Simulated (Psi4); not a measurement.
Pair of molecules, SMILES C with SMILES C=C, pulled apart as rigid monomers along the line of their centres of mass from the B3LYP-D3(BJ)/def2-TZVP minimum (SMILES order as in the coordinates).
Starting geometry (charge 0, multiplicity 1):
```xyz
11

C      0.0112    -0.0139    -0.4492
H      0.5747     0.1408     0.4694
H      0.5880     0.3476    -1.2996
H     -0.1927    -1.0766    -0.5752
H     -0.9306     0.5309    -0.3922
C     -0.5213     0.0190     3.2557
C      0.5044     0.0043     4.0937
H     -0.9117    -0.8905     2.8157
H     -1.0121     0.9419     2.9714
H      0.8953     0.9147     4.5320
H      0.9958    -0.9188     4.3765
```

Level of theory: SAPT0/jun-cc-pV(D+d)Z (Psi4).

```tsv
H2···C6 (Å)	electrostatics (meV)	exchange (meV)	induction (meV)	dispersion (meV)	total
2.72	-42.8	114.1	-11.8	[?]	6.9
3.00	-19.0	45.5	-4.8	-31.6	-9.8
3.42	-6.2	11.3	-1.3	-15.6	-11.8
4.14	-1.5	1.1	-0.2	-5.6	-6.2
5.30	[?]	0.0	0.0	-1.4	-1.8
```

Some entries are withheld; supply them.


- 2.72, dispersion (meV): -52.5
- 5.30, electrostatics (meV): -0.4
